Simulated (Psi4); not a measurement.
Noncovalent pair: HCl (SMILES Cl) (first 2 atoms) with HCl (SMILES Cl); geometry from B3LYP-D3(BJ)/def2-TZVP, rigid monomers moved along the line of their centres of mass till Cl1···H4 is 2.86 Å.
(charge 0, multiplicity 1):
```xyz
4

Cl    -0.163     0.379    -0.102
H      0.964    -0.229    -0.196
Cl     0.429     0.115     3.969
H      0.056     0.300     2.750
```

These are SAPT0/jun-cc-pV(D+d)Z (Psi4) values and carry that method's errors.

Q: Which attractive term is largest, and how does the interaction split up?

A: electrostatics -1.56, exchange 1.19, induction -0.43, dispersion -0.55, total -1.36 kcal/mol; the largest attraction is electrostatics.
